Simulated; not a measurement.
# C4H4S, SMILES c1ccsc1: a ladder of methods at one geometry

With the DFT code, driven from Python.

Input file `c4h4s.xyz`:
```text
9

C     0.23630    0.93510    0.01600
C     0.96780   -0.20870    0.10620
C     0.16530   -1.34230    0.02420
S    -1.39010   -0.97080   -0.15360
C    -1.15180    0.69450   -0.15720
H     0.58710    2.00220    0.03260
H     2.07480   -0.22170    0.22970
H     0.56500   -2.35570    0.08200
H    -1.96580    1.42120   -0.19710
```

The cells in order, each with its output:

**Cell 1**
```python
from pathlib import Path

import dft as az
import numpy as np
```

**Cell 2**
```python
BASIS = "cc-pVDZ"
```

**Cell 3**
```python
geometry = az.Crystal.molecule_from_extxyz("c4h4s.xyz")
```

**Cell 4**
```python
calc = geometry.calculation().basis(gaussian=BASIS)
```

**Cell 5**
```python
print("functional    E (Ha)        dipole (D)   HOMO (eV)  LUMO (eV)")
for name in ["pbe0", "blyp", "r2scan0", "lc_wpbe"]:
    summary = calc.functional(name).forces().orbitals().run(threads=1, runs_dir="runs").report
    lines = Path(summary["orbitals_path"]).read_text().splitlines()
    field_of = lambda key: [line.split("=")[1].strip() for line in lines if line.startswith(key)]
    orbitals = [(27.211386 * float(e), s, float(n)) for e, s, n in zip(field_of("Ene="), field_of("Spin="), field_of("Occup="))]
    homo = max(e for e, _, n in orbitals if n > 0.5)
    lumo = min(e for e, _, n in orbitals if n < 0.5)
    dipole = 4.803205 * np.linalg.norm(summary["charge_distribution"]["dipole_moment_e_ang"])
    print(f"{name:10s} {summary['free_energy_ev'] / 27.211386246:14.6f} {dipole:9.3f} {homo:11.3f} {lumo:10.3f}")
```
Output:
```text
functional    E (Ha)        dipole (D)   HOMO (eV)  LUMO (eV)
pbe0          -552.681817     0.290      -6.575     -0.152
blyp          -552.920689     0.175      -5.281     -0.808
r2scan0       -552.867000     0.319      -6.731     -0.110
lc_wpbe       -552.771341     0.283      -9.162      1.982
```

Notes:
- Total energies depend on the basis set; only differences at equal settings carry meaning.
- The geometry is a force-field or estimated start, not a minimum of this method, and the basis set is short of its limit. A lower total doesn't mark the better method: functionals have no common bound, and MP2 and coupled cluster aren't variational.
- Levels such as HOMO and LUMO are orbital energies: with these approximate functionals they aren't the ionisation energy and electron affinity, and their gap isn't the fundamental gap.
- For Al to Cl the sets with a tight d function, cc-pV(X+d)Z, are usual.
- Hardware and time: 15 s on 1 thread of Arm Neoverse V2 (shared host), peak memory 0.27 GiB.
